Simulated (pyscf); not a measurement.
O=O (SMILES O=O) [triplet] + CH₄ (SMILES C) -> H₃C–O–O• (SMILES CO[O]) + H• (SMILES [H]), a substitution at C (triplet surface; C–H broken, C–O formed). Single points on ωB97X-D3(BJ)/def2-SVP structures (PySCF, gas phase). MP2 and CC: frozen core, UHF for open shells. ΔMP2 is the change of the MP2 total energy from the triple- to the quadruple-zeta basis. Energies in kcal/mol from the separated reactants.

AM1 to PM7: differences of heats of formation from MOPAC, which contain zero-point and thermal energy through their fit; the CCSD(T) and MP2 energies are purely electronic. Open shells are spin-unrestricted. 

**Question.** In single points PM3 puts the saddle at 77.0 kcal/mol and the reaction energy at +72.4 kcal/mol. Should these be trusted to within a few kcal/mol? Compare with CCSD(T)/def2-TZVPP + ΔMP2(QZVPP).

**Answer.** CCSD(T)/def2-TZVPP + ΔMP2(QZVPP) gives ΔE‡ = 92.6 kcal/mol and ΔE = +76.2 kcal/mol. PM3 lies 15.5 kcal/mol under it in the barrier and 3.8 kcal/mol under it in the reaction energy. The gap in the barrier is far more than a few kcal/mol, so PM3 is not to be trusted that closely here. The gap in the reaction energy is small enough to stem largely from the zero-point and thermal energy that only PM3's heats of formation contain. CCSD(T)/def2-TZVPP + ΔMP2(QZVPP) has limits of its own. H₃C–O–O• + H• also meet on a surface of lower spin, which isn't treated here. H₃C–O–O• lies 49.2 kcal/mol over its isomer HO–CH•–OH (electronic energy, ωB97M-D3(BJ)). One saddle was located; it need not be the lowest between these sides. The angle at the attacked C is 180°. The CCSD(T) − MP2 part came from the unnamed code, without density fitting, on the same reference. A UHF reference is spin-contaminated (<S²> up to 2.11), which harms MP2 most.
